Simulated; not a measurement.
Debugging a ladder of basis sets of CAl (the Python package of the program (0.2.0)).

The script, `run_basis.py`:
```python
"""Basis-set convergence for CAl."""

import dft as az

mol = (
    az.Crystal.molecule()
    .atom("Al", (0.0, 0.0, 0.0))
    .atom("C", (0.0, 0.0, 1.905))
)

setup = mol.calculation()
setup = setup.functional("b3lyp", dispersion="d3bj")
setup = setup.spin("collinear", total=5)

energies = {}
for basis in ["STO-3G", "6-31G", "6-31G*", "def2-SVP", "def2-SVPD", "def2-TZVP", "def2-TZVPP"]:
    rep = setup.basis(gaussian=basis).run(threads=1).report
    size = rep["n_frozen"] + rep["n_occupied"][0] + rep["n_virtual"][0]
    energies[basis] = (rep["reference_energy_ev"] / 27.211386246, rep["free_energy_ev"] / 27.211386246)
    print(f"{basis:14s} {size:4d} orbitals  reference {energies[basis][0]:14.6f} Ha  total {energies[basis][1]:14.6f} Ha")

last = energies["def2-TZVPP"][1]
for basis, (_, total) in energies.items():
    print(f"{basis:14s} lies {27.211386 * (total - last):9.4f} eV above def2-TZVPP")
```

```console
$ python run_basis.py
STO-3G           14 orbitals  reference    -276.671920 Ha  total    -276.674402 Ha
6-31G            22 orbitals  reference    -280.175163 Ha  total    -280.177646 Ha
6-31G*           34 orbitals  reference    -280.191376 Ha  total    -280.193859 Ha
def2-SVP         32 orbitals  reference    -280.098978 Ha  total    -280.101461 Ha
def2-SVPD        44 orbitals  reference    -280.103596 Ha  total    -280.106079 Ha
def2-TZVP        68 orbitals  reference    -280.228274 Ha  total    -280.230757 Ha
def2-TZVPP       73 orbitals  reference    -280.228353 Ha  total    -280.230836 Ha
STO-3G         lies   96.7755 eV above def2-TZVPP
6-31G          lies    1.4474 eV above def2-TZVPP
6-31G*         lies    1.0062 eV above def2-TZVPP
def2-SVP       lies    3.5205 eV above def2-TZVPP
def2-SVPD      lies    3.3948 eV above def2-TZVPP
def2-TZVP      lies    0.0022 eV above def2-TZVPP
def2-TZVPP     lies    0.0000 eV above def2-TZVPP
```

No error stopped it. What is wrong with the input all the same?

The fault: the spin state is higher than the ground state's. The change:

`run_basis.py`:
```python
"""Basis-set convergence for CAl."""

import dft as az

mol = (
    az.Crystal.molecule()
    .atom("Al", (0.0, 0.0, 0.0))
    .atom("C", (0.0, 0.0, 1.905))
)

setup = mol.calculation()
setup = setup.functional("b3lyp", dispersion="d3bj")
setup = setup.spin("collinear", total=3)

energies = {}
for basis in ["STO-3G", "6-31G", "6-31G*", "def2-SVP", "def2-SVPD", "def2-TZVP", "def2-TZVPP"]:
    rep = setup.basis(gaussian=basis).run(threads=1).report
    size = rep["n_frozen"] + rep["n_occupied"][0] + rep["n_virtual"][0]
    energies[basis] = (rep["reference_energy_ev"] / 27.211386246, rep["free_energy_ev"] / 27.211386246)
    print(f"{basis:14s} {size:4d} orbitals  reference {energies[basis][0]:14.6f} Ha  total {energies[basis][1]:14.6f} Ha")

last = energies["def2-TZVPP"][1]
for basis, (_, total) in energies.items():
    print(f"{basis:14s} lies {27.211386 * (total - last):9.4f} eV above def2-TZVPP")
```

The mended script runs so:

```console
$ python run_basis.py
STO-3G           14 orbitals  reference    -276.879953 Ha  total    -276.882436 Ha
6-31G            22 orbitals  reference    -280.316600 Ha  total    -280.319083 Ha
6-31G*           34 orbitals  reference    -280.333944 Ha  total    -280.336427 Ha
def2-SVP         32 orbitals  reference    -280.238640 Ha  total    -280.241123 Ha
def2-SVPD        44 orbitals  reference    -280.242188 Ha  total    -280.244671 Ha
def2-TZVP        68 orbitals  reference    -280.369782 Ha  total    -280.372265 Ha
def2-TZVPP       73 orbitals  reference    -280.369856 Ha  total    -280.372338 Ha
STO-3G         lies   94.9651 eV above def2-TZVPP
6-31G          lies    1.4492 eV above def2-TZVPP
6-31G*         lies    0.9772 eV above def2-TZVPP
def2-SVP       lies    3.5706 eV above def2-TZVPP
def2-SVPD      lies    3.4740 eV above def2-TZVPP
def2-TZVP      lies    0.0020 eV above def2-TZVPP
def2-TZVPP     lies    0.0000 eV above def2-TZVPP
```

Notes:
- The drop along the ladder measures the basis error, and is no property of the molecule.
- The geometry is a force-field or estimated start, not a minimum of this method, and the last set is no limit. Much of the fall in a total is atomic energy, which cancels in bond and reaction energies.
- The species is open-shell (spin multiplicity 4).
- Total less reference energy is the dispersion correction.
- b3lyp holds the VWN-RPA fit, as in Gaussian; the form of ORCA and Turbomole is b3lyp5.
- Totals across families of basis sets mostly measure their core functions.
- The spin state was assumed, and another may lie lower.
- It ran for 6 s on 1 thread of Arm Neoverse V1, on a shared host, peak memory 0.17 GiB.

(Lines on the test bed's own set-up are left out of the output.)
